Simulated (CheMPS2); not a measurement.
# HNO3 (nitric acid): DMRG/STO-6G, part 2 of 2

CheMPS2 1.8.12.

### 3 The distorted shape: the energy at DMRG/STO-6G

File integrals.py:

```python
import numpy as np
from pyscf import ao2mo, cc, dft, gto, lo, mcscf, mp, scf
from pyscf.tools import fcidump

geom = """
O      1.981892     0.356528     0.808049
N      0.923652     0.372648     0.298489
O     -0.568430    -1.146740     0.163380
O      0.599432     1.579678    -0.312431
H     -0.283938     1.539028    -0.717281
"""
mol = gto.M(
    atom=geom,
    basis="sto-6g",
    charge=0,
    verbose=4,
)
print("nao: %d" % (mol.nao))
mf = scf.RHF(mol)
mf.conv_tol = 1e-10
mf.max_cycle = 200
mf.kernel()
if not mf.converged:
    mf = mf.newton().run(mf.mo_coeff, mf.mo_occ)
print(f"E(SCF): {mf.e_tot:.10f}")
# single-reference ladder for comparison
ref = mf
pt = mp.MP2(ref, frozen=4).run()
mycc = cc.CCSD(ref, frozen=4)
mycc.max_cycle = 150
mycc.kernel()
print("E(MP2): %.10f" % (pt.e_tot))
if mycc.converged:
    print("CCSD total energy: %.10f" % (mycc.e_tot))
    print("E(CCSD(T)): %.10f" % (mycc.e_tot + mycc.ccsd_t()))
    print(f"T1 diagnostic: {mycc.get_t1_diagnostic():.4f}")
# a few density functionals on the same geometry and basis
ks = dft.RKS(mol, xc="hse06").set(conv_tol=1e-9, verbose=3).run()
if ks.converged:
    print("E(HSE06): %.8f" % (ks.e_tot))
ks = dft.RKS(mol, xc="wb97x").set(conv_tol=1e-9, verbose=3).run()
if ks.converged:
    print("E(wB97X): %.8f" % (ks.e_tot))
ks = dft.RKS(mol, xc="m06l").set(conv_tol=1e-9, verbose=3).run()
if ks.converged:
    print(f"E(M06-L): {ks.e_tot:.8f}")
ks = dft.RKS(mol, xc="pbe0").set(conv_tol=1e-9, verbose=3).run()
if ks.converged:
    print("E(PBE0): %.8f" % (ks.e_tot))
# localise doubly occupied and virtual orbitals apart
mo = mf.mo_coeff.copy()
for a, b in ((4, 16), (16, 21)):
    if b - a > 1:
        mo[:, a:b] = lo.PM(mol, mo[:, a:b]).kernel()
mf.mo_coeff = mo
# FCIDUMP for the DMRG program
cas = mcscf.CASCI(mf, 17, 24)
h1, ecore = cas.get_h1eff()
fcidump.from_integrals("FCIDUMP", h1, cas.get_h2eff(), 17, 24, nuc=ecore, ms=0)
```

File dmrg.input:

```
FCIDUMP = FCIDUMP
GROUP = 0
MULTIPLICITY = 1
NELECTRONS = 24
IRREP = 0
EXCITATION = 0
SWEEP_STATES = 225, 300, 300
SWEEP_ENERGY_CONV = 1e-05, 1e-05, 1e-07
SWEEP_MAX_SWEEPS = 3, 4, 6
SWEEP_NOISE_PREFAC = 0.05, 0.005, 0.0
SWEEP_DVDSON_RTOL = 3e-05, 3e-05, 3e-06
NOCC = 0
NACT = 17
NVIR = 0
MOLCAS_FIEDLER = TRUE
PRINT_CORR = TRUE
TMP_FOLDER = .
```

Launch:

```console
$ python integrals.py && chemps2 --file=dmrg.input
```

Output:

```text
$ python integrals.py

[INPUT] verbose = 4
[INPUT] num. atoms = 5
[INPUT] num. electrons = 32
[INPUT] charge = 0
[INPUT] spin (= nelec alpha-beta = 2S) = 0
[INPUT] symmetry False subgroup None
[INPUT] Mole.unit = angstrom
[INPUT] Symbol           X                Y                Z      unit          X                Y                Z       unit  Magmom
[INPUT]  1 O      1.981892000000   0.356528000000   0.808049000000 AA    3.745233088466   0.673740275739   1.526991305229 Bohr   0.0
[INPUT]  2 N      0.923652000000   0.372648000000   0.298489000000 AA    1.745449314407   0.704202660867   0.564062461195 Bohr   0.0
[INPUT]  3 O     -0.568430000000  -1.146740000000   0.163380000000 AA   -1.074177020987  -2.167024536084   0.308743454231 Bohr   0.0
[INPUT]  4 O      0.599432000000   1.579678000000  -0.312431000000 AA    1.132762310300   2.985158785001  -0.590409022824 Bohr   0.0
[INPUT]  5 H     -0.283938000000   1.539028000000  -0.717281000000 AA   -0.536565056357   2.908341418037  -1.355464644354 Bohr   0.0

nuclear repulsion = 107.707522009656
number of shells = 13
number of NR pGTOs = 126
number of NR cGTOs = 21
basis = sto-6g
ecp = {}
CPU time:         0.38
nao: 21

******** <class 'pyscf.scf.hf.RHF'> ********
method = RHF
initial guess = minao
damping factor = 0
level_shift factor = 0
DIIS = <class 'pyscf.scf.diis.CDIIS'>
diis_start_cycle = 1
diis_space = 8
diis_damp = 0
SCF conv_tol = 1e-10
SCF conv_tol_grad = None
SCF max_cycles = 200
direct_scf = True
direct_scf_tol = 1e-13
chkfile to save SCF result = tmp2hxti15m
max_memory 1800 MB (current use 107 MB)
Set gradient conv threshold to 1e-05
Initial guess from minao.
init E= -278.310698850609
  HOMO = -0.333971937779297  LUMO = -0.173721364339186  gap/eV = 4.36064
cycle= 1 E= -277.237660326658  delta_E= 1.07  |g|= 1.22  |ddm|=  3.2
  HOMO = 0.0863719338405268  LUMO = 0.291910348258555  gap/eV = 5.59299
cycle= 2 E= -270.66199817399  delta_E= 6.58  |g|= 1.72  |ddm|= 6.37
  HOMO = -0.15379753107519  LUMO = 0.068743936345224  gap/eV = 6.05566
cycle= 3 E= -276.643008946541  delta_E= -5.98  |g|=    1  |ddm|= 6.55
  HOMO = -0.272359318309843  LUMO = 0.0159797492366821  gap/eV = 7.84611
cycle= 4 E= -277.186854946709  delta_E= -0.544  |g|= 1.04  |ddm|= 0.965
  HOMO = -0.233194675527469  LUMO = 0.00722460207651521  gap/eV = 6.54214
cycle= 5 E= -277.414997079056  delta_E= -0.228  |g|= 1.03  |ddm|= 0.38
  HOMO = -0.239650766035804  LUMO = 0.0336038641378852  gap/eV = 7.43564
cycle= 6 E= -277.839423863782  delta_E= -0.424  |g|= 0.781  |ddm|= 0.805
  HOMO = -0.271263090280628  LUMO = 0.0808933236130051  gap/eV = 9.58266
cycle= 7 E= -278.070887717784  delta_E= -0.231  |g|= 0.511  |ddm|= 0.723
  HOMO = -0.299033439770357  LUMO = 0.0583642834664593  gap/eV = 9.72529
cycle= 8 E= -278.108657539722  delta_E= -0.0378  |g|= 0.45  |ddm|= 0.287
  HOMO = -0.29955831125793  LUMO = 0.0579119056226088  gap/eV = 9.72726
cycle= 9 E= -278.108707036364  delta_E= -4.95e-05  |g|= 0.45  |ddm|= 0.00475
  HOMO = -0.301664564265968  LUMO = 0.0582905397723367  gap/eV = 9.79488
cycle= 10 E= -278.113704818212  delta_E= -0.005  |g|= 0.44  |ddm|= 0.0389
  HOMO = -0.350157287072506  LUMO = 0.173619149393661  gap/eV = 14.25268
cycle= 11 E= -278.226049199606  delta_E= -0.112  |g|= 0.0822  |ddm|= 0.965
  HOMO = -0.35503670007204  LUMO = 0.187736023750015  gap/eV = 14.76960
cycle= 12 E= -278.234911917794  delta_E= -0.00886  |g|= 0.0239  |ddm|= 0.349
  HOMO = -0.360613303768039  LUMO = 0.199695227494564  gap/eV = 15.24677
cycle= 13 E= -278.235555596368  delta_E= -0.000644  |g|= 0.00641  |ddm|= 0.101
  HOMO = -0.360095704982529  LUMO = 0.201454946137949  gap/eV = 15.28057
cycle= 14 E= -278.23558180671  delta_E= -2.62e-05  |g|= 0.00237  |ddm|= 0.013
  HOMO = -0.359925262207997  LUMO = 0.201533757931549  gap/eV = 15.27808
cycle= 15 E= -278.235591188148  delta_E= -9.38e-06  |g|= 0.00189  |ddm|= 0.0078
  HOMO = -0.36004415045528  LUMO = 0.20156220371114  gap/eV = 15.28209
cycle= 16 E= -278.235600951481  delta_E= -9.76e-06  |g|= 0.00174  |ddm|= 0.00795
  HOMO = -0.360041595483457  LUMO = 0.201597320982399  gap/eV = 15.28297
cycle= 17 E= -278.235618247688  delta_E= -1.73e-05  |g|= 0.00146  |ddm|= 0.016
  HOMO = -0.360155262587784  LUMO = 0.201667789207752  gap/eV = 15.28798
cycle= 18 E= -278.235654144112  delta_E= -3.59e-05  |g|= 0.000458  |ddm|= 0.0576
  HOMO = -0.360170010791824  LUMO = 0.201672527556343  gap/eV = 15.28851
cycle= 19 E= -278.235656889559  delta_E= -2.75e-06  |g|= 0.000111  |ddm|= 0.0195
  HOMO = -0.360194910505489  LUMO = 0.201656175467609  gap/eV = 15.28875
cycle= 20 E= -278.235656906822  delta_E= -1.73e-08  |g|= 3.35e-05  |ddm|= 0.00113
  HOMO = -0.360194727938966  LUMO = 0.201658853315552  gap/eV = 15.28881
cycle= 21 E= -278.23565690798  delta_E= -1.16e-09  |g|= 4.49e-06  |ddm|= 0.000183
  HOMO = -0.360192659454462  LUMO = 0.201661832105927  gap/eV = 15.28884
cycle= 22 E= -278.235656907999  delta_E= -1.93e-11  |g|= 1.02e-06  |ddm|= 1.59e-05
  HOMO = -0.360192899428643  LUMO = 0.201661515524414  gap/eV = 15.28884
Extra cycle  E= -278.235656908  delta_E= -4.55e-13  |g|= 4.4e-07  |ddm|= 1.92e-06
converged SCF energy = -278.235656908
E(SCF): -278.2356569080

******** <class 'pyscf.mp.mp2.RMP2'> ********
nocc = 12, nmo = 17
frozen orbitals 4
max_memory 1800 MB (current use 121 MB)
E(RMP2) = -278.414741547878  E_corr = -0.179084639878703
E(SCS-RMP2) = -278.42125732524  E_corr = -0.185600417240517
E_corr(same-spin) = -0.0338090199391466
E_corr(oppo-spin) = -0.145275619939556

[... 12 lines left out ...]
Init t2, MP2 energy = -278.414741550461  E_corr(MP2) -0.179084642461755
[... 39 lines left out ...]
CCSD converged
[... 2 lines left out ...]
CCSD total energy: -278.4621972011
[... 12 lines left out ...]
converged SCF energy = -279.274928359064
[... 10 lines left out ...]
converged SCF energy = -279.475064447059
[... 10 lines left out ...]
SCF not converged.
SCF energy = -279.490292112607
[... 9 lines left out ...]
converged SCF energy = -279.255996525212
[... 130 lines left out ...]
***     Minimum energy           = -278.461347774833
***     Maximum discarded weight = 0
[... 34 lines left out ...]
***     Minimum energy           = -278.483564498762
***     Maximum discarded weight = 1.63382630047306e-06
[... 6 lines left out ...]
***     Minimum energy           = -278.483758935066
***     Maximum discarded weight = 3.6229511790712e-06
[... 5 lines left out ...]
***     Minimum energy           = -278.483770692907
***     Maximum discarded weight = 3.69382726339048e-06
[... 6 lines left out ...]
***     Minimum energy           = -278.483774043713
***     Maximum discarded weight = 3.67760793697152e-06
[... 5 lines left out ...]
***     Minimum energy           = -278.483774311009
***     Maximum discarded weight = 3.66301521254073e-06
[... 7 lines left out ...]
***     Maximum discarded weight during the last sweep     = 3.66301521254073e-06
[... 5 lines left out ...]
***     Minimum energy           = -278.483805726833
***     Maximum discarded weight = 1.17043205396095e-06
[... 5 lines left out ...]
***     Minimum energy           = -278.483810442803
***     Maximum discarded weight = 1.58259631383324e-06
[... 6 lines left out ...]
***     Minimum energy           = -278.483811258227
***     Maximum discarded weight = 1.60430002949828e-06
[... 5 lines left out ...]
***     Minimum energy           = -278.483811713671
***     Maximum discarded weight = 1.63403656788431e-06
[... 7 lines left out ...]
***     Maximum discarded weight during the last sweep     = 1.63403656788431e-06
[... 5 lines left out ...]
***     Minimum energy           = -278.483811734919
***     Maximum discarded weight = 1.6363643679083e-06
[... 5 lines left out ...]
***     Minimum energy           = -278.483811838131
***     Maximum discarded weight = 1.64015195216072e-06
[... 7 lines left out ...]
***     Maximum discarded weight during the last sweep     = 1.64015195216072e-06
[... 18 lines left out ...]
Spin correlation function = 4 * ( < S_i^z S_j^z > - < S_i^z > * < S_j^z > )
Hamiltonian index order is used!

   Columns 1 to 8

    0.031435   -0.000058   -0.000006   -0.000423   -0.001672   -0.000708   -0.002369   -0.000125
   -0.000058    0.008382   -0.000001    0.000000   -0.000037   -0.000002    0.000020   -0.001185
   -0.000006   -0.000001    0.001277   -0.000007   -0.000089   -0.000111   -0.000021   -0.000006
[... 13 lines of this table left out ...]
   -0.012342   -0.000293   -0.000005   -0.001982    0.001033   -0.001245    0.001536   -0.000110

   Columns 9 to 16

    0.000061   -0.000002   -0.007657   -0.000538    0.005661   -0.011429    0.000225   -0.000055
   -0.000345   -0.000007   -0.001417   -0.001482    0.000896   -0.001776    0.000387   -0.003082
   -0.000003   -0.000207   -0.000217   -0.000010    0.000087   -0.000663   -0.000018   -0.000000
[... 13 lines of this table left out ...]
   -0.000006   -0.000024   -0.002893   -0.000254   -0.000753   -0.002876   -0.001516   -0.000047

   Columns 17 to 17

   -0.012342
   -0.000293
   -0.000005
   -0.001982
    0.001033
   -0.001245
    0.001536
   -0.000110
   -0.000006
   -0.000024
   -0.002893
   -0.000254
   -0.000753
   -0.002876
   -0.001516
   -0.000047
    0.021779

--------------------------------------------------------
Spin-flip correlation function = < S_i^+ S_j^- > + < S_i^- S_j^+ >
Hamiltonian index order is used!

   Columns 1 to 8

    0.031435   -0.000058   -0.000006   -0.000423   -0.001672   -0.000708   -0.002369   -0.000125
   -0.000058    0.008382   -0.000001    0.000000   -0.000037   -0.000002    0.000020   -0.001185
   -0.000006   -0.000001    0.001277   -0.000007   -0.000089   -0.000111   -0.000021   -0.000006
[... 13 lines of this table left out ...]
   -0.012342   -0.000293   -0.000005   -0.001982    0.001033   -0.001245    0.001536   -0.000110

   Columns 9 to 16

    0.000061   -0.000002   -0.007657   -0.000538    0.005661   -0.011429    0.000225   -0.000055
   -0.000345   -0.000007   -0.001417   -0.001482    0.000896   -0.001776    0.000387   -0.003082
   -0.000003   -0.000207   -0.000217   -0.000010    0.000087   -0.000663   -0.000018   -0.000000
[... 13 lines of this table left out ...]
   -0.000006   -0.000024   -0.002893   -0.000254   -0.000753   -0.002876   -0.001516   -0.000047

   Columns 17 to 17

   -0.012342
   -0.000293
   -0.000005
   -0.001982
    0.001033
   -0.001245
    0.001536
   -0.000110
   -0.000006
   -0.000024
   -0.002893
   -0.000254
   -0.000753
   -0.002876
   -0.001516
   -0.000047
    0.021779

--------------------------------------------------------
Density correlation function = < n_i n_j > - < n_i > * < n_j >
Hamiltonian index order is used!

   Columns 1 to 8

    0.043480    0.000104   -0.000024   -0.000070   -0.003296   -0.003184    0.006561   -0.000377
    0.000104    0.044845    0.000004   -0.000008   -0.000224   -0.000179    0.000061    0.001105
   -0.000024    0.000004    0.003394   -0.000028   -0.000727   -0.000328    0.000064   -0.000045
[... 13 lines of this table left out ...]
   -0.026889   -0.000405   -0.000038   -0.005312   -0.005005   -0.004509   -0.010075   -0.000360

   Columns 9 to 16

    0.000197   -0.000320    0.002740   -0.000675   -0.009889   -0.004313   -0.003692   -0.000354
    0.000701   -0.000016    0.000339    0.002415   -0.001148   -0.000598   -0.003923   -0.043075
    0.000026    0.000167   -0.000758   -0.000159    0.000549   -0.001978   -0.000108   -0.000012
[... 13 lines of this table left out ...]
   -0.000266   -0.000036   -0.000344   -0.001604    0.009288    0.000789    0.003838    0.000229

   Columns 17 to 17

   -0.026889
   -0.000405
   -0.000038
   -0.005312
   -0.005005
   -0.004509
   -0.010075
   -0.000360
   -0.000266
   -0.000036
   -0.000344
   -0.001604
    0.009288
    0.000789
    0.003838
    0.000229
    0.040699

--------------------------------------------------------
Singlet diradical correlation function = < d_i,up d_j,down > + < d_i,down d_j,up > - < d_i,up > * < d_j,down > - < d_i,down > * < d_j,up >
Hamiltonian index order is used!

   Columns 1 to 8

   -0.000494    0.000082   -0.000000    0.000225   -0.001292   -0.001157    0.004127   -0.000115
    0.000082   -0.000035    0.000003   -0.000006   -0.000230   -0.000122    0.000031    0.001216
   -0.000000    0.000003   -0.000001   -0.000001   -0.000127    0.000000    0.000024   -0.000005
[... 13 lines of this table left out ...]
    0.012865    0.000326    0.000019    0.002414    0.000834    0.001694    0.003194    0.000202

   Columns 9 to 16

    0.000064   -0.000000    0.005363   -0.000126   -0.002698    0.008020    0.001066    0.000151
    0.000522    0.000008    0.000861    0.001784   -0.000420    0.001094    0.001391    0.003668
    0.000006    0.000209    0.000078   -0.000026   -0.000072    0.000282    0.000053    0.000005
[... 13 lines of this table left out ...]
    0.000097    0.000026    0.001682    0.000663   -0.001192    0.001829    0.002471    0.000137

   Columns 17 to 17

    0.012865
    0.000326
    0.000019
    0.002414
    0.000834
    0.001694
    0.003194
    0.000202
    0.000097
    0.000026
    0.001682
    0.000663
   -0.001192
    0.001829
    0.002471
    0.000137
   -0.000237

--------------------------------------------------------
Two-orbital mutual information = 0.5 * ( s1(i) + s1(j) - s2(i,j) ) * ( 1 - delta(i,j) )
Hamiltonian index order is used!

   Columns 1 to 8

    0           0.000647    0.000513    0.006567    0.023759    0.016497    0.005273    0.005713
    0.000647    0           0.000165    0.000843    0.002548    0.002546    0.000009    0.005612
    0.000513    0.000165    0           0.000764    0.001976    0.002391    0.000015    0.000978
[... 13 lines of this table left out ...]
    0.045997    0.000252    0.000022    0.008265    0.002609    0.003594    0.010310    0.000053

   Columns 9 to 16

    0.000044    0.000107    0.001945    0.011470    0.005118    0.008481    0.001290    0.000069
    0.001038    0.000056    0.000211    0.004129    0.000302    0.000987    0.003738    0.062824
    0.000003    0.001952    0.001135    0.001368    0.000226    0.004515    0.000040    0.000002
[... 13 lines of this table left out ...]
    0.000038    0.000018    0.000338    0.000709    0.005146    0.000531    0.002587    0.000072

   Columns 17 to 17

    0.045997
    0.000252
    0.000022
    0.008265
    0.002609
    0.003594
    0.010310
    0.000053
    0.000038
    0.000018
    0.000338
    0.000709
    0.005146
    0.000531
    0.002587
    0.000072
    0

--------------------------------------------------------
```

Wall time 5.8 min (1 thread of Arm Neoverse V2, shared host); peak memory 0.2 GiB.

### 4 What came out

This closing draws on all 2 parts.

At DMRG/STO-6G, 4 core orbitals frozen:

```
                                                         quantity          value
                                 run 1, DMRG/STO-6G: total energy  -278.54571 Eh
               run 1, DMRG/STO-6G: T1 diagnostic of the CCSD step          0.017
                                    distorted shape: total energy  -278.48381 Eh
                  distorted shape: T1 diagnostic of the CCSD step          0.019
energy change with the N2–O3 bond stretched from 1.185 to 2.134 Å       1.684 eV
```

What this shows: With the N2–O3 bond stretched from 1.185 to 2.134 Å the energy rises by 1.68 eV (163 kJ/mol). The first shape isn't relaxed at this level, so the change isn't measured from a minimum. The minimal basis adds a large error of its own.
